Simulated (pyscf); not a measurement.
## Substitution at Si: I• (SMILES [I]) + SiH₄ (SMILES [SiH4]) → H₃Si–I (SMILES [SiH3]I) + H• (SMILES [H])

Gas phase, doublet surface, charge 0. Bonds broken: Si2–H3. Bonds formed: I1–Si2. Single points on ωB97X-D3(BJ)/def2-SVP structures (PySCF, gas phase). MP2 and CC: frozen core, UHF for open shells. ΔMP2 is the change of the MP2 total energy from the triple- to the quadruple-zeta basis.

Transition state (Å):

```xyz
6

I      2.2754    -0.8798     0.3816
Si     0.1137     0.2690    -0.3669
H     -1.1594     1.3115    -0.2743
H      0.2025     1.0827     0.9180
H     -0.7808    -0.9119    -0.4352
H      0.5771     0.8544    -1.6482
```

One imaginary mode, 531i cm⁻¹; descent along it reached the two sides named.

```csv
bond,change,reactant side (Å),saddle,product side
Si2–H3,breaks,1.490,1.648,3.4
I1–Si2,forms,3.6,2.560,2.431
```

Electronic energies relative to the separated reactants (kJ/mol):

```tsv
level	barrier	reaction energy	reverse barrier
ωB97X-D3(BJ)/def2-TZVP	68.4	+42.2	26.2
PBE/def2-TZVP	37.7	+47.2	-9.5
r²SCAN/def2-TZVP	45.8	+55.1	-9.3
B3LYP-D3(BJ)/def2-TZVP	71.0	+71.2	-0.3
PBE0-D3(BJ)/def2-TZVP	52.5	+46.6	5.9
M06-2X/def2-TZVP	101.9	+79.6	22.3
ωB97M-D3(BJ)/def2-TZVP	96.6	+73.8	22.8
HF/def2-TZVP	176.7	+82.4	94.4
MP2/def2-QZVPP	78.6	+29.3	49.3
CCSD/def2-TZVPP	113.7	+77.6	36.2
CCSD(T)/def2-TZVPP	98.5	+68.2	30.3
CCSD(T)/def2-TZVPP + ΔMP2(QZVPP)	87.9	+59.4	28.5
```

With CCSD(T)/def2-TZVPP + ΔMP2(QZVPP) energies and thermal terms (ideal gas, 1 atm, RRHO with modes under 100 cm⁻¹ raised to 100, one conformer, R ln 2 for rigid chiral ones), in kJ/mol:

```json
[
 {"T (K)": "298", "ΔH‡": "75.6", "ΔG‡": "100.0", "ΔH": "+45.7", "ΔG": "+44.2"},
 {"T (K)": "600", "ΔH‡": "76.4", "ΔG‡": "124.4", "ΔH": "+49.0", "ΔG": "+41.2"},
 {"T (K)": "900", "ΔH‡": "77.0", "ΔG‡": "148.3", "ΔH": "+51.4", "ΔG": "+36.8"},
 {"T (K)": "1200", "ΔH‡": "77.1", "ΔG‡": "172.1", "ΔH": "+53.0", "ΔG": "+31.7"}
]
```

At PBE, r²SCAN and, barely, B3LYP-D3(BJ) this geometry lies under the product side: in single points on another level's saddle the reverse barrier vanishes, and the forward threshold there is about the reaction energy. This is the saddle that the search found; another between the same sides may lie lower. The angle at the attacked Si is 157°. The CCSD(T) − MP2 part came from the unnamed code, without density fitting, on the same reference. The frozen core leaves the outer d or s,p core shells of the metals and heavy elements correlated in the MP2 and CC values, and def2-TZVPP describes them poorly, which can shift differences by a few kcal/mol. Left out: orbital degeneracy and the spin-orbit lowering of I, which is large for Br, Se, Te and I. Elements past Kr carry the def2 core potentials, without spin-orbit coupling.
